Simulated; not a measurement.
# Gadolinium, hcp under r²SCAN: how the plane-wave cutoff moves the result, part 2 of 2

Aim: find which plane-wave cutoff is enough for energy and pressure and moments. The geometry was relaxed under r²SCAN beforehand and stays fixed; 9 values are run, from 150 to 800 eV. Wanted are the values from which on the energy stays within 10 and 1 meV/atom, and the pressure within 0.5 GPa, of the last run. Within the series other settings stay, but some runs also write fields, which adds to their time. The moments start as that relaxation left them.

DFT r²SCAN, plane waves with PAW, scalar-relativistic.

### Step 9. Run at 500 eV

The run at 500 eV.

input.yaml

```yaml
crystal:
  lattice:
    - [3.6395052102, 0.0, 0.0]
    - [-1.8197526051, 3.1519039692, 0.0]
    - [0.0, 0.0, 5.9110370954]
  atoms:
    - { symbol: Gd, position: [0.3333333333, 0.6666666667, 0.25], spin: 7.588 }
    - { symbol: Gd, position: [0.6666666667, 0.3333333333, 0.75], spin: 7.588 }
hamiltonian:
  xc: r2scan
  pseudopotentials:
    kind: paw
    paw:
      Gd: "pseudopotentials/Gd.paw"
basis:
  ecutwfc: 500
  fft_grid_basis: typed
kpoints:
  mp_grid: { grid: [10, 10, 6], shift: [0, 0, 0] }
magnetization:
  spin_polarized: true
scf:
  occupations: { method: fermi_dirac, width: 0.05 }
  lower_state_search: "off"
output:
  stress: true
```

On the command line:

```bash
$ dft run input.yaml --threads 2 --pin off --max-ram 5120MiB --backend cpu --events-out ev --progress --plain --runs-dir out
```

Log, cut to the lines that bear on the results:

```text
Warning: RAYON_NUM_THREADS=2 ignored (pool sized by the plan → 2); use --threads N
[...]
Pseudopotentials: kind: paw
Pseudopotential: Gd, paw, valence charge 18, recommended cutoff 500 eV (meta_gga), <dir>
Functional definition: r2SCAN
[...]
Crystal: 2 atoms, lattice volume = 67.808 Å³
Basis set: ecut = 500 eV, 1761 PW (Γ), exchange–correlation on 108×108×180 points (64 copies of the dense FFT grid, shifted against one another)
Bands: 31, of which v1, the nominal top of the filled ones, is band 18 counted from 1 (17 counted from 0)
Symmetry: 24 space group operations
Space group: P63/mmc (ITA 194), of the structure as read, at distance tolerance 4.1e-5 Å
Magnetic group: BNS 194.263 (UNI 1493), of the structure as read, at distance tolerance 4.1e-5 Å
k-points: 56 of 600
[...]
Starting moments: Σ|m| = 15.176 μB on 2 of 2 sites
[...]
this state was not tested for a lower state beside it, because the mixer in use, unlike msr1, does not test its closes by its own steps (another_mixer; see scf.mixing.algorithm and scf.lower_state_search)
SCF converged after 22 iterations
Magnetization: 15.8792 μB (25.9396 up, 10.0604 down)
Absolute magnetization: 15.9624 μB (∫|ρ↑−ρ↓|, with the PAW one-centre terms)
Spin contamination: 0.0797 ħ² per cell (⟨S²⟩ above its minimum at these occupations)
Per-site moments (μB) at R_I (Å): [(7.590764986875812, 1.4958698463982603), (7.590764986875812, 1.4958698463982603)]
Free energy (F): -18692.480291 eV
[...]
E sigma→0 (E₀):  -18692.475411 eV
Entropy (-TS):   -0.009761 eV (-4.881 meV/atom)
Fermi energy:    12.102308 eV
[...]
--- Stress (GPa, compression-positive) ---
        0.003591       0.000000      -0.000000
       -0.000000       0.003591       0.000000
       -0.000000      -0.000000       0.009218
  P = ⅓ Tr σ = 0.0055 GPa (0.055 kbar)
```

Wall time 31 s (2 threads of Arm Neoverse V2, shared host); peak memory 0.62 GiB.

### Step 10. Run at 600 eV

The run at 600 eV.

Changes to input.yaml since step 9:

```diff
@@ -15,3 +15,3 @@
 basis:
-  ecutwfc: 500
+  ecutwfc: 600
   fft_grid_basis: typed
@@ -26 +26,5 @@
   stress: true
+  write_density: true
+  write_potential: true
+  elf: true
+  volumetric_format: npy
```

On the command line:

```bash
$ dft run input.yaml --threads 2 --pin off --max-ram 5120MiB --backend cpu --events-out ev --progress --plain --runs-dir out
```

Log, cut to the lines that bear on the results:

```text
Warning: RAYON_NUM_THREADS=2 ignored (pool sized by the plan → 2); use --threads N
[...]
Pseudopotentials: kind: paw
Pseudopotential: Gd, paw, valence charge 18, recommended cutoff 500 eV (meta_gga), <dir>
Functional definition: r2SCAN
[...]
Crystal: 2 atoms, lattice volume = 67.808 Å³
Basis set: ecut = 600 eV, 2297 PW (Γ), exchange–correlation on 120×120×192 points (64 copies of the dense FFT grid, shifted against one another)
Bands: 31, of which v1, the nominal top of the filled ones, is band 18 counted from 1 (17 counted from 0)
Symmetry: 24 space group operations
Space group: P63/mmc (ITA 194), of the structure as read, at distance tolerance 4.1e-5 Å
Magnetic group: BNS 194.263 (UNI 1493), of the structure as read, at distance tolerance 4.1e-5 Å
k-points: 56 of 600
[...]
Starting moments: Σ|m| = 15.176 μB on 2 of 2 sites
[...]
this state was not tested for a lower state beside it, because the mixer in use, unlike msr1, does not test its closes by its own steps (another_mixer; see scf.mixing.algorithm and scf.lower_state_search)
SCF converged after 21 iterations
Magnetization: 15.8789 μB (25.9395 up, 10.0605 down)
Absolute magnetization: 15.9622 μB (∫|ρ↑−ρ↓|, with the PAW one-centre terms)
Spin contamination: 0.0797 ħ² per cell (⟨S²⟩ above its minimum at these occupations)
Per-site moments (μB) at R_I (Å): [(7.590638094132776, 1.4958698463982603), (7.590638094132777, 1.4958698463982603)]
Free energy (F): -18692.484257 eV
[...]
E sigma→0 (E₀):  -18692.479374 eV
Entropy (-TS):   -0.009766 eV (-4.883 meV/atom)
Fermi energy:    12.102530 eV
[...]
--- Stress (GPa, compression-positive) ---
        0.004691       0.000000      -0.000000
       -0.000000       0.004691       0.000000
       -0.000000       0.000000       0.011944
  P = ⅓ Tr σ = 0.0071 GPa (0.071 kbar)
--- Band table (eV; the first three rows and the last of 112) ---
[...]
```

It took 55 s on 2 threads of Arm Neoverse V2, shared host; peak memory 0.72 GiB.

### Step 11. Run at 800 eV

The run at 800 eV.

Changes to input.yaml since step 10:

```diff
@@ -15,3 +15,3 @@
 basis:
-  ecutwfc: 600
+  ecutwfc: 800
   fft_grid_basis: typed
@@ -26,5 +26 @@
   stress: true
-  write_density: true
-  write_potential: true
-  elf: true
-  volumetric_format: npy
```

On the command line:

```bash
$ dft run input.yaml --threads 2 --pin off --max-ram 5120MiB --backend cpu --events-out ev --progress --plain --runs-dir out
```

Log, cut to the lines that bear on the results:

```text
Warning: RAYON_NUM_THREADS=2 ignored (pool sized by the plan → 2); use --threads N
[...]
Pseudopotentials: kind: paw
Pseudopotential: Gd, paw, valence charge 18, recommended cutoff 500 eV (meta_gga), <dir>
Functional definition: r2SCAN
[...]
Crystal: 2 atoms, lattice volume = 67.808 Å³
Basis set: ecut = 800 eV, 3453 PW (Γ), exchange–correlation on 144×144×240 points (64 copies of the dense FFT grid, shifted against one another)
Bands: 31, of which v1, the nominal top of the filled ones, is band 18 counted from 1 (17 counted from 0)
Symmetry: 24 space group operations
Space group: P63/mmc (ITA 194), of the structure as read, at distance tolerance 4.1e-5 Å
Magnetic group: BNS 194.263 (UNI 1493), of the structure as read, at distance tolerance 4.1e-5 Å
k-points: 56 of 600
[...]
Starting moments: Σ|m| = 15.176 μB on 2 of 2 sites
[...]
this state was not tested for a lower state beside it, because the mixer in use, unlike msr1, does not test its closes by its own steps (another_mixer; see scf.mixing.algorithm and scf.lower_state_search)
SCF converged after 21 iterations
Magnetization: 15.8788 μB (25.9394 up, 10.0606 down)
Absolute magnetization: 15.9617 μB (∫|ρ↑−ρ↓|, with the PAW one-centre terms)
Spin contamination: 0.0796 ħ² per cell (⟨S²⟩ above its minimum at these occupations)
Per-site moments (μB) at R_I (Å): [(7.590636730263259, 1.4958698463982603), (7.590636730263258, 1.4958698463982603)]
Free energy (F): -18692.487413 eV
[...]
E sigma→0 (E₀):  -18692.482526 eV
Entropy (-TS):   -0.009773 eV (-4.887 meV/atom)
Fermi energy:    12.102595 eV
[...]
--- Stress (GPa, compression-positive) ---
        0.011834      -0.000000      -0.000000
       -0.000000       0.011834      -0.000000
       -0.000000       0.000000       0.019198
  P = ⅓ Tr σ = 0.0143 GPa (0.143 kbar)
```

Wall time 51 s (2 threads of Arm Neoverse V2, shared host); peak memory 0.98 GiB.

### Step 12. Convergence table

Energies count from the run at 800 eV.

```csv
cutoff (eV),plane waves at Γ,E(σ → 0) (meV/atom),P (GPa),largest moment (μB),SCF cycles,CPU time
150,287,54434.64,23.50,5.877,58,28 s
200,415,12626.23,4.96,6.805,35,25 s
250,603,2611.50,1.19,7.501,23,24 s
300,785,326.55,0.31,7.587,20,27 s
350,1015,37.79,0.10,7.591,17,33 s
420,1315,8.07,0.02,7.591,21,45 s
500,1761,3.56,0.01,7.591,22,58 s
600,2297,1.58,0.01,7.591,21,1.7 min
800,3453,0.00,0.01,7.591,21,97 s
```

### Step 13. What came out

The summary covers parts 1 to 2.

| quantity | value |
| --- | --- |
| E(σ → 0) stays within 10 meV/atom of 800 eV | from 420 eV on |
| E(σ → 0) stays within 1 meV/atom | not reached before 800 eV |
| pressure stays within 0.5 GPa | from 300 eV on |
| pressure at 800 eV | 0.01 GPa |
| CPU time, dearest over cheapest | 4.3 |
| run at the usual settings (mesh 13×13×7 against the series' 10×10×6, 500 eV) | +4.3 meV/atom from 800 eV, 0.00 GPa |

What this shows: At 150 eV the energy differs by +54435 meV/atom and the pressure by +23.5 GPa. The energy falls at each step up in cutoff, as the variational principle asks. The total energy has not settled to 1 meV/atom before the last cutoff. The largest moment goes from 7.59 μB at 800 eV to 5.88 μB at 150 eV. Open f shells have many self-consistent states; this one is what the start led to.
